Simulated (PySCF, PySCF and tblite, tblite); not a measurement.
# C₅H₁₀: conformers and averaged spectra

Aim: find the conformers of C₅H₁₀ (`CCC1CC1`), weigh them, and average their properties.

Computed with tblite 0.8.0 (tight binding) and PySCF 2.14.0 (DFT, with response routines of our own); each step states its level. Atoms count from 0 throughout.

### 1 The molecule as given

15 atoms, charge 0, multiplicity 1; geometry from: MMFF94s geometry.

Bonds of the start (Å): C0–C1 1.53, C0–H5 1.08, C0–H6 1.10, C0–H7 1.10, C1–C2 1.49, C1–H8 1.10, C1–H9 1.08, C2–C3 1.50, C2–C4 1.51, C2–H10 1.09, C3–C4 1.49, C3–H11 1.09, C3–H12 1.09, C4–H13 1.09, C4–H14 1.09.

### 2 GFN2-xTB relaxation, conformer 1

Job settings and geometry (Å):

```
{"job": {"xc": "GFN2-xTB", "basis": "xTB", "kind": "relax"}, "charge": 0, "multiplicity": 1}
C      1.983200     0.255900     0.164400
C      0.702000    -0.015800    -0.635500
C     -0.503200     0.437600     0.116800
C     -1.169700    -0.441200     1.127600
C     -1.852000    -0.186600    -0.170800
H      2.849500    -0.073400    -0.397100
H      2.082500     1.332200     0.366400
H      1.967300    -0.261500     1.130400
H      0.653500    -1.096200    -0.844400
H      0.753500     0.501100    -1.583200
H     -0.499000     1.507300     0.302800
H     -1.583000     0.014900     2.026200
H     -0.764700    -1.436800     1.315500
H     -1.898100    -0.997700    -0.897300
H     -2.726200     0.468000    -0.175300
```

The run is started by

```
$ OMP_NUM_THREADS=1 python ens_run.py task.json out
```

The driver reads the study from task.json and runs its stages one after another.

The log of the run:

```text
step      E/eV     max force
  0    -429.36684    0.963
  1    -429.39277    0.252
  2    -429.39568    0.147
  3    -429.39736    0.102
  4    -429.39832    0.075
  5    -429.39924    0.071
  6    -429.39988    0.068
  7    -429.40026    0.053
  8    -429.40044    0.036
  9    -429.40044    0.036
 10    -429.40051    0.027
 11    -429.40070    0.025
 12    -429.40076    0.027
 13    -429.40088    0.029
 14    -429.40095    0.030
 15    -429.40105    0.028
 16    -429.40116    0.027
 17    -429.40125    0.025
 18    -429.40131    0.014
 19    -429.40134    0.014
 20    -429.40137    0.013
 21    -429.40140    0.013
 22    -429.40141    0.010
 23    -429.40142    0.009
 24    -429.40144    0.009
 25    -429.40145    0.011
 26    -429.40146    0.009
 27    -429.40147    0.008
 28    -429.40148    0.008
 29    -429.40149    0.009
 30    -429.40150    0.009
 31    -429.40151    0.007
 32    -429.40152    0.008
 33    -429.40153    0.008
 34    -429.40154    0.011
 35    -429.40156    0.011
 36    -429.40158    0.010
 37    -429.40159    0.010
 38    -429.40160    0.009
 39    -429.40161    0.008
 40    -429.40162    0.006
 41    -429.40162    0.005
 42    -429.40162    0.004
```

Relaxing gained 0.035 eV and moved the atoms by 0.03 Å on average (rms).

GFN2-xTB relaxation, conformer 2:

Job settings and geometry (Å):

```
{"job": {"xc": "GFN2-xTB", "basis": "xTB", "kind": "relax"}, "charge": 0, "multiplicity": 1}
C      1.593900     0.665400     0.212500
C      0.916500    -0.345700    -0.707600
C     -0.506700    -0.676400    -0.404300
C     -1.548400     0.416700    -0.222300
C     -1.165000    -0.479700     0.947800
H      1.614200     0.313600     1.245600
H      2.617500     0.846000    -0.113500
H      1.069800     1.634200     0.200400
H      1.501700    -1.285800    -0.646900
H      0.986900     0.001600    -1.729300
H     -0.833100    -1.540200    -0.987000
H     -2.528000     0.259600    -0.660600
H     -1.237900     1.446700    -0.176100
H     -0.600500    -0.033700     1.751000
H     -1.885200    -1.214300     1.268500
```

The log of the run:

```text
step      E/eV     max force
  0    -429.26838    1.302
  1    -429.30436    0.450
  2    -429.31042    0.183
  3    -429.31292    0.145
  4    -429.31451    0.098
  5    -429.31538    0.073
  6    -429.31619    0.061
  7    -429.31662    0.052
  8    -429.31688    0.044
  9    -429.31706    0.034
 10    -429.31706    0.034
 11    -429.31713    0.028
 12    -429.31726    0.022
 13    -429.31731    0.024
 14    -429.31748    0.026
 15    -429.31758    0.027
 16    -429.31768    0.028
 17    -429.31778    0.026
 18    -429.31792    0.032
 19    -429.31804    0.025
 20    -429.31812    0.020
 21    -429.31817    0.016
 22    -429.31820    0.016
 23    -429.31824    0.016
 24    -429.31828    0.013
 25    -429.31830    0.009
 26    -429.31832    0.010
 27    -429.31833    0.008
 28    -429.31834    0.006
 29    -429.31835    0.006
 30    -429.31836    0.008
 31    -429.31837    0.008
 32    -429.31838    0.006
 33    -429.31838    0.007
 34    -429.31839    0.008
 35    -429.31840    0.009
 36    -429.31842    0.011
 37    -429.31843    0.012
 38    -429.31845    0.013
 39    -429.31846    0.010
 40    -429.31847    0.007
 41    -429.31847    0.005
 42    -429.31848    0.006
 43    -429.31848    0.006
 44    -429.31848    0.004
```

The energy fell by 0.050 eV, and the atoms moved 0.03 Å (root mean square).

### 3 Shieldings, conformer 1: PBE0/pcSseg-1 in chloroform

Job settings and geometry (Å):

```
{"job": {"xc": "PBE0", "basis": "pcSseg-1", "solvent": "chloroform", "kind": "nmr", "pop": true}, "charge": 0, "multiplicity": 1}
C      1.978016     0.256879     0.168281
C      0.709963    -0.019260    -0.634372
C     -0.521726     0.448028     0.104891
C     -1.157685    -0.441277     1.129704
C     -1.853903    -0.179422    -0.171868
H      2.856658    -0.092266    -0.369058
H      2.087641     1.323747     0.350577
H      1.934905    -0.251077     1.129033
H      0.629552    -1.090617    -0.830382
H      0.771971     0.492796    -1.598813
H     -0.518709     1.510922     0.318180
H     -1.559685     0.003590     2.027272
H     -0.730986    -1.420659     1.286011
H     -1.897519    -0.980605    -0.894294
H     -2.732905     0.447211    -0.168663
```

The log of the run:

```text
coarse grid: 11632 points
cycle   1  E = -196.1847989766  dE =  5.023e-01  |g| = 3.737e-01  |ddm| = 3.207e+00
cycle   2  E = -196.1797174334  dE =  5.082e-03  |g| = 4.138e-01  |ddm| = 6.782e-01
cycle   3  E = -196.2246137834  dE = -4.490e-02  |g| = 2.306e-02  |ddm| = 3.625e-01
cycle   4  E = -196.2246863430  dE = -7.256e-05  |g| = 1.347e-02  |ddm| = 2.890e-02
cycle   5  E = -196.2247262542  dE = -3.991e-05  |g| = 3.488e-03  |ddm| = 1.266e-02
cycle   6  E = -196.2247290771  dE = -2.823e-06  |g| = 3.016e-04  |ddm| = 2.698e-03
final grid: 109760 points
cycle   7  E = -196.2557001437  dE = -3.998e-05  |g| = 7.920e-03  |ddm| = 2.852e-02
cycle   8  E = -196.2556956165  dE =  4.527e-06  |g| = 9.060e-03  |ddm| = 1.443e-02
cycle   9  E = -196.2557167168  dE = -2.110e-05  |g| = 3.542e-04  |ddm| = 7.593e-03
cycle  10  E = -196.2557167380  dE = -2.126e-08  |g| = 1.891e-04  |ddm| = 4.412e-04
cycle  11  E = -196.2557167464  dE = -8.333e-09  |g| = 2.239e-05  |ddm| = 1.505e-04
cycle  12  E = -196.2557167465  dE = -1.073e-10  |g| = 5.236e-06  |ddm| = 2.672e-05
converged SCF energy = -196.2557167465

GIAO shielding tensors (ppm)
atom      isotropic    diamagn.    paramagn.     s11        s22        s33       span
  0 C      170.871     247.126     -76.255    159.004    165.503    188.104     29.100
  1 C      154.935     245.672     -90.737    138.234    153.101    173.472     35.237
  2 C      171.287     249.361     -78.075    139.732    158.225    215.903     76.171
  3 C      181.495     252.435     -70.940    149.554    177.201    217.731     68.177
  4 C      181.370     253.414     -72.044    152.710    175.893    215.507     62.797
  5 H       30.561      28.708       1.854     25.887     27.493     38.305     12.418
  6 H       30.644      29.878       0.766     26.626     28.604     36.702     10.075
  7 H       30.611      30.478       0.132     25.901     30.115     35.816      9.915
  8 H       31.374      31.894      -0.520     26.263     31.207     36.653     10.389
  9 H       29.618      30.725      -1.107     24.146     28.904     35.805     11.659
 10 H       31.069      32.390      -1.322     24.496     28.839     39.872     15.375
 11 H       31.266      30.923       0.343     25.639     26.620     41.539     15.899
 12 H       31.728      31.844      -0.116     26.574     28.510     40.100     13.525
 13 H       31.632      31.685      -0.053     25.712     28.869     40.316     14.603
 14 H       31.237      30.684       0.553     25.324     26.751     41.636     16.312
```

Run time: 15 s. Hardware: 1 thread of Arm Neoverse V1, shared host; peak memory 0.71 GiB.

In short: HOMO -7.87 eV, LUMO 1.81 eV; dipole 0.14 D.

Orbitals, density, ELF and potential are computed afterwards from the orbital file.

Frontier orbitals at PBE0/pcSseg-1, with the share of their density that lies nearest to each atom:

```
orbital  energy (eV)                                                                       lies on
   HOMO        -7.87                                                     C2 32 %; C4 17 %; C3 13 %
   LUMO         1.81  H10, H11 about 15 % each; H6, H9 about 11 % each; H5, H7, H14 about 8 % each
```

ELF in a plane through or near 6 of the atoms.

Ten even steps from ' ' (0.00) to '@' (0.99):
```
                                                        
                                                        
                                                        
                    ......                              
                  --%%%%##::                            
                  **@@@@@@==      ::==--                
                  ==@@@@%%==    ::**##++::              
        ::##**==  ::**==--==::::==####**==::..          
        ##@@@@@@++++**##******==**==::==**++::          
      ..%%@@@@@@##**@@++--%%**==++++--++**==..          
        ##@@@@@@..--##**==++**##**##@@##==::            
        ::++**++++**##::  ::##%%==::****::..            
            ..==%%@@@@==  ..++##--::****::              
            ..++@@@@@@++    --++**%%@@%%==..            
              --@@@@@@--    ..::++@@@@@@**..            
                ..--::          ::**%%##::              
                                  ..::..                
                                                        
                                                        
                                                        
```
The map spans 10.9 Å across and 8.6 Å up, centred on the molecule. Atoms in the plane (x, y in Å): C0 (-2.0, -0.3), C1 (-0.8, 0.7), C3 (1.3, -0.9), C4 (1.8, 0.5), H5 (-2.9, 0.2), H7 (-1.8, -1.2).

On the surface of density 0.002 e/bohr³ the electrostatic potential runs from -0.55 V near C4 to 0.58 V near H12.

### 4 Single-point energy, conformer 1: CAM-B3LYP/def2-TZVP in chloroform

The job, as its differences from that of step 3:

```diff
@@ -1,2 +1,2 @@
-{"job": {"xc": "PBE0", "basis": "pcSseg-1", "solvent": "chloroform", "kind": "nmr", "pop": true}, "charge": 0, "multiplicity": 1}
+{"job": {"xc": "CAM-B3LYP", "basis": "def2-TZVP", "solvent": "chloroform", "kind": "sp"}, "charge": 0, "multiplicity": 1}
 C      1.978016     0.256879     0.168281
```

The log of the run:

```text
coarse grid: 11632 points
cycle   1  E = -196.4551165305  dE =  6.677e-01  |g| = 3.100e-01  |ddm| = 2.587e+00
cycle   2  E = -196.4660235225  dE = -1.091e-02  |g| = 2.505e-01  |ddm| = 4.393e-01
cycle   3  E = -196.4814239062  dE = -1.540e-02  |g| = 2.532e-02  |ddm| = 1.933e-01
cycle   4  E = -196.4815795852  dE = -1.557e-04  |g| = 8.876e-03  |ddm| = 3.264e-02
cycle   5  E = -196.4815959561  dE = -1.637e-05  |g| = 2.739e-03  |ddm| = 7.370e-03
cycle   6  E = -196.4815976840  dE = -1.728e-06  |g| = 2.603e-04  |ddm| = 1.985e-03
final grid: 109760 points
cycle   7  E = -196.4753155200  dE = -5.068e-05  |g| = 4.473e-03  |ddm| = 4.880e-02
cycle   8  E = -196.4753167939  dE = -1.274e-06  |g| = 3.920e-03  |ddm| = 7.647e-03
cycle   9  E = -196.4753204853  dE = -3.691e-06  |g| = 2.006e-04  |ddm| = 2.757e-03
cycle  10  E = -196.4753204958  dE = -1.052e-08  |g| = 1.284e-04  |ddm| = 5.624e-04
cycle  11  E = -196.4753204995  dE = -3.698e-09  |g| = 2.269e-05  |ddm| = 1.217e-04
cycle  12  E = -196.4753204996  dE = -1.586e-10  |g| = 4.319e-06  |ddm| = 5.620e-05
converged SCF energy = -196.4753204996
```

It took 12 s on 1 thread of Arm Neoverse V1, shared host; peak memory 0.83 GiB.

This run: HOMO -9.19 eV, LUMO 2.34 eV; dipole 0.14 D.

### 5 Shieldings, conformer 2: PBE0/pcSseg-1 in chloroform

Job settings and geometry (Å):

```
{"job": {"xc": "PBE0", "basis": "pcSseg-1", "solvent": "chloroform", "kind": "nmr", "pop": false}, "charge": 0, "multiplicity": 1}
C      1.576744     0.674564     0.218378
C      0.933377    -0.358936    -0.698553
C     -0.524302    -0.666653    -0.413107
C     -1.544100     0.412869    -0.210820
C     -1.157759    -0.478501     0.931331
H      1.622697     0.311576     1.242041
H      2.593146     0.876030    -0.112707
H      1.025698     1.611231     0.204242
H      1.500653    -1.291561    -0.627271
H      1.009640    -0.011842    -1.733818
H     -0.867198    -1.529632    -0.974711
H     -2.519852     0.288739    -0.656272
H     -1.212239     1.439210    -0.189078
H     -0.572311    -0.051112     1.729245
H     -1.868606    -1.217991     1.269189
```

The log of the run:

```text
coarse grid: 11632 points
cycle   1  E = -196.1820168155  dE =  5.048e-01  |g| = 3.743e-01  |ddm| = 3.214e+00
cycle   2  E = -196.1750302988  dE =  6.987e-03  |g| = 4.239e-01  |ddm| = 6.883e-01
cycle   3  E = -196.2216979090  dE = -4.667e-02  |g| = 2.511e-02  |ddm| = 3.775e-01
cycle   4  E = -196.2218055023  dE = -1.076e-04  |g| = 1.031e-02  |ddm| = 3.165e-02
cycle   5  E = -196.2218257465  dE = -2.024e-05  |g| = 4.360e-03  |ddm| = 1.110e-02
cycle   6  E = -196.2218302426  dE = -4.496e-06  |g| = 3.086e-04  |ddm| = 3.396e-03
final grid: 109760 points
cycle   7  E = -196.2530339626  dE = -4.325e-05  |g| = 8.309e-03  |ddm| = 3.158e-02
cycle   8  E = -196.2530282529  dE =  5.710e-06  |g| = 9.658e-03  |ddm| = 1.513e-02
cycle   9  E = -196.2530519683  dE = -2.372e-05  |g| = 3.472e-04  |ddm| = 8.146e-03
cycle  10  E = -196.2530519902  dE = -2.193e-08  |g| = 1.521e-04  |ddm| = 4.833e-04
cycle  11  E = -196.2530519952  dE = -4.954e-09  |g| = 4.465e-05  |ddm| = 1.371e-04
cycle  12  E = -196.2530519956  dE = -4.700e-10  |g| = 4.469e-06  |ddm| = 4.119e-05
converged SCF energy = -196.2530519956

GIAO shielding tensors (ppm)
atom      isotropic    diamagn.    paramagn.     s11        s22        s33       span
  0 C      179.348     248.566     -69.218    171.856    177.516    188.672     16.816
  1 C      163.152     244.659     -81.506    154.158    161.838    173.462     19.304
  2 C      174.327     249.620     -75.293    140.547    162.497    219.937     79.390
  3 C      186.552     252.625     -66.073    164.013    179.054    216.590     52.577
  4 C      186.175     252.161     -65.986    161.256    181.286    215.983     54.727
  5 H       31.188      30.805       0.383     26.084     30.135     37.345     11.261
  6 H       30.820      28.683       2.137     25.977     27.788     38.696     12.719
  7 H       31.370      31.166       0.204     25.937     31.385     36.788     10.850
  8 H       29.789      30.126      -0.337     24.441     28.318     36.607     12.166
  9 H       29.853      30.209      -0.357     24.490     28.487     36.581     12.091
 10 H       30.714      31.552      -0.838     23.117     28.269     40.756     17.639
 11 H       31.423      30.690       0.733     25.295     26.808     42.166     16.872
 12 H       31.514      32.000      -0.486     24.946     29.878     39.718     14.772
 13 H       31.336      32.104      -0.768     24.797     29.896     39.314     14.517
 14 H       31.439      30.579       0.860     25.268     26.710     42.339     17.071
```

It took 9.7 s on 1 thread of Arm Neoverse V1, shared host; peak memory 0.79 GiB.

This run: HOMO -7.80 eV, LUMO 1.73 eV; dipole 0.24 D.

### 6 Single-point energy, conformer 2: CAM-B3LYP/def2-TZVP in chloroform

The job, as its differences from that of step 5:

```diff
@@ -1,2 +1,2 @@
-{"job": {"xc": "PBE0", "basis": "pcSseg-1", "solvent": "chloroform", "kind": "nmr", "pop": false}, "charge": 0, "multiplicity": 1}
+{"job": {"xc": "CAM-B3LYP", "basis": "def2-TZVP", "solvent": "chloroform", "kind": "sp"}, "charge": 0, "multiplicity": 1}
 C      1.576744     0.674564     0.218378
```

The log of the run:

```text
coarse grid: 11632 points
cycle   1  E = -196.4520738694  dE =  6.715e-01  |g| = 3.105e-01  |ddm| = 2.584e+00
cycle   2  E = -196.4622272247  dE = -1.015e-02  |g| = 2.570e-01  |ddm| = 4.277e-01
cycle   3  E = -196.4783257221  dE = -1.610e-02  |g| = 2.748e-02  |ddm| = 1.869e-01
cycle   4  E = -196.4785119849  dE = -1.863e-04  |g| = 7.636e-03  |ddm| = 3.333e-02
cycle   5  E = -196.4785237603  dE = -1.178e-05  |g| = 2.749e-03  |ddm| = 7.282e-03
cycle   6  E = -196.4785254847  dE = -1.724e-06  |g| = 3.830e-04  |ddm| = 1.976e-03
final grid: 109760 points
cycle   7  E = -196.4724602899  dE = -5.263e-05  |g| = 4.638e-03  |ddm| = 5.927e-02
cycle   8  E = -196.4724614862  dE = -1.196e-06  |g| = 4.134e-03  |ddm| = 8.816e-03
cycle   9  E = -196.4724655533  dE = -4.067e-06  |g| = 2.303e-04  |ddm| = 2.764e-03
cycle  10  E = -196.4724655679  dE = -1.466e-08  |g| = 9.999e-05  |ddm| = 6.682e-04
cycle  11  E = -196.4724655701  dE = -2.170e-09  |g| = 3.026e-05  |ddm| = 1.391e-04
cycle  12  E = -196.4724655703  dE = -2.286e-10  |g| = 5.333e-06  |ddm| = 4.113e-05
converged SCF energy = -196.4724655703
```

Run time: 12 s. Hardware: 1 thread of Arm Neoverse V1, shared host; peak memory 0.83 GiB.

This run: HOMO -9.13 eV, LUMO 2.32 eV; dipole 0.24 D.

### 7 Couplings, conformer 1: B3LYP/6-31G*+pcJ-1

Job settings and geometry (Å):

```
{"job": {"xc": "B3LYP", "basis": {"default": "6-31G*", "H": "pcJ-1"}, "nuclei": ["H", "F", "P", "Si", "B"], "kind": "j"}, "charge": 0, "multiplicity": 1}
C      1.978016     0.256879     0.168281
C      0.709963    -0.019260    -0.634372
C     -0.521726     0.448028     0.104891
C     -1.157685    -0.441277     1.129704
C     -1.853903    -0.179422    -0.171868
H      2.856658    -0.092266    -0.369058
H      2.087641     1.323747     0.350577
H      1.934905    -0.251077     1.129033
H      0.629552    -1.090617    -0.830382
H      0.771971     0.492796    -1.598813
H     -0.518709     1.510922     0.318180
H     -1.559685     0.003590     2.027272
H     -0.730986    -1.420659     1.286011
H     -1.897519    -0.980605    -0.894294
H     -2.732905     0.447211    -0.168663
```

The log of the run:

```text
coarse grid: 11632 points
cycle   1  E = -196.5199844261  dE =  4.672e-01  |g| = 4.521e-01  |ddm| = 2.991e+00
cycle   2  E = -196.4993056245  dE =  2.068e-02  |g| = 5.391e-01  |ddm| = 9.581e-01
cycle   3  E = -196.5785819087  dE = -7.928e-02  |g| = 2.988e-02  |ddm| = 5.382e-01
cycle   4  E = -196.5787095230  dE = -1.276e-04  |g| = 1.844e-02  |ddm| = 4.402e-02
cycle   5  E = -196.5787885555  dE = -7.903e-05  |g| = 4.398e-03  |ddm| = 1.841e-02
cycle   6  E = -196.5787931720  dE = -4.616e-06  |g| = 5.682e-04  |ddm| = 4.093e-03
final grid: 109760 points
cycle   7  E = -196.5395318181  dE = -4.451e-05  |g| = 6.859e-03  |ddm| = 2.395e-02
cycle   8  E = -196.5395263204  dE =  5.498e-06  |g| = 8.239e-03  |ddm| = 1.363e-02
cycle   9  E = -196.5395443825  dE = -1.806e-05  |g| = 3.189e-04  |ddm| = 7.819e-03
cycle  10  E = -196.5395443966  dE = -1.409e-08  |g| = 2.139e-04  |ddm| = 4.853e-04
cycle  11  E = -196.5395444076  dE = -1.103e-08  |g| = 2.437e-05  |ddm| = 1.837e-04
cycle  12  E = -196.5395444078  dE = -1.290e-10  |g| = 6.951e-06  |ddm| = 2.784e-05
converged SCF energy = -196.5395444078

Indirect spin-spin couplings (Hz)
  i      j    bonds     total        FC       PSO       DSO        SD
  5 H    6 H    2    -13.717   -13.173     2.223    -2.766         -
  5 H    7 H    2    -13.514   -12.964     2.197    -2.747         -
  5 H    8 H    3      3.690     3.816     0.337    -0.463         -
  5 H    9 H    3      3.343     3.487     0.414    -0.558         -
  5 H   10 H    4     -0.739    -0.264     1.071    -1.545         -
  5 H   11 H    5     -0.349     0.033     0.873    -1.255         -
  5 H   13 H    5     -0.367    -0.128     0.623    -0.862         -
  6 H    7 H    2    -13.484   -12.975     2.118    -2.627         -
  6 H    8 H    3     14.368    15.305     1.924    -2.861         -
  6 H    9 H    3      4.109     4.235     0.414    -0.540         -
  6 H   10 H    4      0.168    -0.212    -0.844     1.224         -
  6 H   11 H    5     -0.172     0.010     0.362    -0.544         -
  6 H   12 H    5     -0.242     0.046     0.610    -0.898         -
  6 H   13 H    5     -0.320     0.034     0.840    -1.195         -
  6 H   14 H    5     -0.323    -0.051     0.660    -0.931         -
  7 H    8 H    3      3.916     4.032     0.351    -0.467         -
  7 H    9 H    3     14.451    15.382     1.958    -2.889         -
  7 H   10 H    4     -0.358    -0.184     0.348    -0.523         -
  7 H   12 H    5      0.358    -0.006    -0.885     1.249         -
  7 H   13 H    5     -0.226     0.018     0.580    -0.823         -
  7 H   14 H    5     -0.161     0.179     0.851    -1.191         -
  8 H    9 H    2    -13.505   -13.178     1.818    -2.144         -
  8 H   10 H    3     10.419    11.358     1.909    -2.848         -
  8 H   11 H    4     -0.772    -0.262     1.156    -1.665         -
  8 H   13 H    4      0.189    -0.299    -0.991     1.480         -
  8 H   14 H    4     -0.747    -0.248     1.138    -1.636         -
  9 H   10 H    3      2.976     3.080     0.353    -0.458         -
  9 H   11 H    4      0.767     1.326     1.304    -1.863         -
  9 H   12 H    4     -1.083    -0.589     1.100    -1.594         -
  9 H   13 H    4     -0.342    -0.293     0.076    -0.125         -
  9 H   14 H    4     -0.567    -0.223     0.690    -1.034         -
 10 H   11 H    3      8.873     8.874     0.257    -0.258         -
 10 H   12 H    3      4.441     5.312     1.904    -2.775         -
 10 H   13 H    3      4.406     5.281     1.911    -2.786         -
 10 H   14 H    3      9.050     9.055     0.269    -0.274         -
 11 H   12 H    2     -6.482    -5.866     2.358    -2.973         -
 11 H   13 H    3      5.130     6.010     1.948    -2.829         -
 11 H   14 H    3      9.863     9.928     0.430    -0.496         -
 12 H   13 H    3     10.220    10.247     0.314    -0.342         -
 12 H   14 H    3      5.138     6.017     1.942    -2.821         -
 13 H   14 H    2     -6.451    -5.823     2.392    -3.020         -
```

It took 13 s on 1 thread of Arm Neoverse V1, shared host; peak memory 0.81 GiB.

In short: HOMO -7.48 eV, LUMO 1.57 eV; dipole 0.08 D.

[end of part 1 of 2]
